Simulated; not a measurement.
Input (CCSD(T,full)/cc-pwCVTZ):

Input:
```yaml
crystal:
  periodic: [false, false, false]
  atoms:
    - {symbol: C, position_ang: [-0.04566875, -0.39730660, 0.75842068]}
    - {symbol: N, position_ang: [-0.06068296, 0.82151507, 0.08928388]}
    - {symbol: C, position_ang: [-0.09709549, -0.43786549, -0.70192434]}
    - {symbol: H, position_ang: [0.80979662, 1.34633935, 0.06235923]}
    - {symbol: H, position_ang: [-1.03269690, -0.61561274, -1.21833865]}
    - {symbol: H, position_ang: [0.71084104, -0.74816657, 1.44822405]}
    - {symbol: H, position_ang: [0.79342538, -0.72213289, -1.25620991]}
basis:
  gaussian:
    orbitals: cc-pwCVTZ.json
magnetization: {spin_polarized: true, initial_magnetization: 1}
correlation: {method: ccsd_t, frozen_orbitals: {C: 0, H: 0, N: 0}}
```

From its output:

```
integrals: 1.08 GiB planned
1069 factors; integrals over basis functions are off by at most 1.2e-3 eV
mean field: 0.54 GiB planned
mean field evaluation 1: about -3602.0414 eV, gradient 1.9e1 eV
mean field evaluation 2: about -3602.0439 eV, gradient 1.9e1 eV
mean field evaluation 4: about -3604.0520 eV, gradient 3.1e0 eV
mean field evaluation 8: about -3604.1469 eV, gradient 2.9e-1 eV
mean field evaluation 16: about -3604.1246 eV, gradient 9.7e-1 eV
mean field -3604.14966658 eV, -132.4500572664 hartree, gradient 6.2e-6 eV, S^2 0.760352; 0 other end points of the search recorded, 0 dependent functions left out
reference -3604.14966658 eV, -132.4500572664 hartree; 12, 11 occupied and 173, 174 virtual orbitals, 1069 factors
second order -18.03512153 eV of doubles, -0.00000000 eV of singles
Unfinished report: …
Error: with its amplitudes the run needs 2.59 GiB of memory by its plan, which may be too low or too high, and 2.13 GiB are given
```

The program stopped with an error.
